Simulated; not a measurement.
The input, for the program:

```yaml
crystal:
  periodic: [false, false, false]
  atoms:
    - {symbol: Al, position_ang: [0.000000, 0.000000, 0.000000]}
    - {symbol: As, position_ang: [0.000000, 0.000000, 7.381000]}
basis:
  gaussian: {orbitals: 6-31G}
correlation: {method: fic_mrcisd_q, electrons: outside_noble_gas, active_space: {window: {electrons: 2, orbitals: 2}}}
```

```sh
$ dft run in.yaml --threads 1 --pin off --events-out ev --progress --plain --max-ram 2393MiB
```

The program prints:

```
388 factors; integrals over basis functions are off by at most 6.2e-4 eV
mean field evaluation 1: about -67361.1759 eV, gradient 1.0e1 eV
mean field evaluation 2: about -67361.1760 eV, gradient 1.0e1 eV
mean field evaluation 4: about -67361.4359 eV, gradient 6.9e0 eV
mean field evaluation 8: about -67361.4363 eV, gradient 6.9e0 eV
mean field evaluation 16: about -67362.4662 eV, gradient 1.0e-5 eV
mean field evaluation 32: about -67362.3191 eV, gradient 1.6e-1 eV
mean field evaluation 64: about -67362.3760 eV, gradient 2.5e-2 eV
mean field evaluation 96: about -67361.3471 eV, gradient 6.0e0 eV
mean field evaluation 128: about -67362.4625 eV, gradient 6.8e-2 eV
mean field evaluation 160: about -67362.4613 eV, gradient 3.5e-1 eV
...
contracted CI cycle   3: correlation -1.61451711 eV, -0.0593324095 hartree, residual 5.16e-1 eV
contracted CI cycle   4: correlation -1.63268938 eV, -0.0600002279 hartree, residual 7.62e-1 eV
contracted CI cycle   5: correlation -1.65227289 eV, -0.0607199088 hartree, residual 3.73e-1 eV
contracted CI cycle   6: correlation -1.65480455 eV, -0.0608129454 hartree, residual 8.37e-2 eV
contracted CI cycle   7: correlation -1.65486694 eV, -0.0608152383 hartree, residual 1.45e-2 eV
contracted CI cycle   8: correlation -1.65487263 eV, -0.0608154475 hartree, residual 8.59e-3 eV
contracted CI cycle   9: correlation -1.65487325 eV, -0.0608154702 hartree, residual 1.85e-3 eV
contracted CI cycle  10: correlation -1.65487333 eV, -0.0608154733 hartree, residual 1.17e-3 eV
contracted CI cycle  11: correlation -1.65487336 eV, -0.0608154744 hartree, residual 7.16e-4 eV
contracted CI cycle  12: correlation -1.65487337 eV, -0.0608154747 hartree, residual 3.14e-4 eV
state -67365.20366642 eV, -2475.6255729657 hartree; corrected -67367.07755220 eV, -2475.6944369983 hartree
state -67365.20685768 eV, -2475.6256902424 hartree; corrected -67367.07958896 eV, -2475.6945118476 hartree
Total energy: -67367.07958896 eV, -2475.6945118476 hartree
```

Natural occupations: 1.0000 1.0000.

Ran on 1 thread of Arm Neoverse N1, shared host: 24 s wall, 0.09 GiB peak host memory.
